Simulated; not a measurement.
Input for the program: R-wB97M-V/def2-TZVPPD on C2H2 (SMILES C#C) with ghost functions, monomers drawn apart or pushed together. Files ending in .json are basis or fitting sets from the Basis Set Exchange.

Input:
```yaml
crystal:
  periodic: [false, false, false]
  atoms:
    - {symbol: C, position_ang: [-0.14618371, -0.07036537, 0.10699176]}
    - {symbol: C, position_ang: [-1.21301724, -0.45623640, 0.49119218]}
    - {symbol: H, position_ang: [0.79929858, 0.27475184, -0.23652687]}
    - {symbol: H, position_ang: [-2.16260394, -0.79545715, 0.82920939]}
basis:
  gaussian:
    orbitals: def2-TZVPPD.json
    ghost_atoms:
      - {symbol: O, position_ang: [0.90523671, -0.88666212, 4.09902152]}
      - {symbol: Si, position_ang: [0.71941979, 0.49247276, 4.98285613]}
      - {symbol: H, position_ang: [0.57608448, -0.86917912, 3.19199070]}
      - {symbol: H, position_ang: [1.42999245, 1.64327421, 4.36909342]}
      - {symbol: H, position_ang: [1.29245767, 0.21159296, 6.31501587]}
      - {symbol: H, position_ang: [-0.71002750, 0.86945527, 5.12626760]}
hamiltonian:
  xc: {name: wB97M-V}
scf: {lower_state_search: off}
```

Q: Give the final energy of this run.

A: -77.3255 hartree.

Q: How many basis functions does it have, and what does it roughly cost on one machine?

A: 264 functions; about 6 core-seconds (a rough figure).
